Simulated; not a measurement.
input.yaml

```yaml
crystal:
  periodic: [false, false, false]
  atoms:
    - { symbol: Al, position_ang: [0.0, 0.0, 0.0] }
    - { symbol: O, position_ang: [1.2704, 0.0, 1.5187] }
    - { symbol: H, position_ang: [0.3609, -0.2814, 1.8559] }
    - { symbol: H, position_ang: [1.7458, 0.0, 0.2228] }
    - { symbol: H, position_ang: [-1.351, 0.0, -0.78] }
basis:
  gaussian: { orbitals: def2-SVP }
hamiltonian:
  xc: lda
relax:
  f_tol: 0.15
  max_steps: 25
  restrain:
    - { distance: [1, 3], at: 2.21, k: 30.0 }
    - { distance: [0, 1], at: 1.78, k: 30.0 }
    - { distance: [0, 3], at: 1.56, k: 30.0 }
output:
  orbitals: {}
```

Launched with:

```bash
$ dft run input.yaml --threads 1 --pin off --max-ram 2048MiB --backend cpu --events-out ev --progress --plain --runs-dir out
```

Hardware: 1 thread of Arm Neoverse V1 (shared host).

Question: Roughly how long does this run take, and how much memory?

Answer: 6.7 s, with a peak of 0.1 GiB, for 9 ionic steps.
